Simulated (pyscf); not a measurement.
H₃Si–Ge:–Si(SiH₃)(SiH₃)–SiH₃ [singlet] + hydrogen (H₂) → H₃Si–SiH(SiH₃)–GeH(SiH₃)–SiH₃, a multi-bond step (singlet surface; Si–Si, H–H broken, H–Si, Ge–Si, Ge–H formed). Single points on ωB97X-D3(BJ)/def2-SVP structures (PySCF, gas phase). Energies in kJ/mol from the separated reactants.

Small-basis levels: PySCF, no dispersion term, spherical d functions. AM1 to PM7: differences of heats of formation from MOPAC. Cost: rough CPU time at the saddle relative to B3LYP/6-31G*+LANL2DZ, from one job on a shared machine.

| level | barrier | reaction energy | cost |
|---|---|---|---|
| HF/3-21G | 231.5 | -191.7 | 0.10 |
| BP86/6-31G*+LANL2DZ | 124.3 | -150.5 | 1 |
| PBE/6-31G*+LANL2DZ | 115.6 | -150.7 | 1 |
| B3LYP/3-21G | 169.4 | -168.4 | 1 |
| B3LYP/6-31G*+LANL2DZ | 143.9 | -170.8 | 1 |
| AM1 | 41.1 | -259.2 | – |
| PM3 | 55.7 | -55.7 | – |
| ωB97M-D3(BJ)/def2-TZVP | 111.2 | -154.5 | – |

Against the last row the barrier runs from -70.1 (AM1) to +120.4 kJ/mol (HF/3-21G). ωB97M-D3(BJ)/def2-TZVP has limits of its own. On the reactant side the descent ends in an adduct with a Ge–Si contact (not fully relaxed), 6.0 kJ/mol under the separated species and 124.6 kJ/mol under the saddle at ωB97X-D3(BJ)/def2-TZVP. The Ge–Si bond counted as formed is already present there as a longer contact inside the germylene, between Ge and a silyl group, not between the germylene and H₂. At the saddle there is also a short H–Si contact that neither side keeps. This is the saddle that the search found; another between the same sides may lie lower. In the def2 sets elements up to Kr have no core potential.
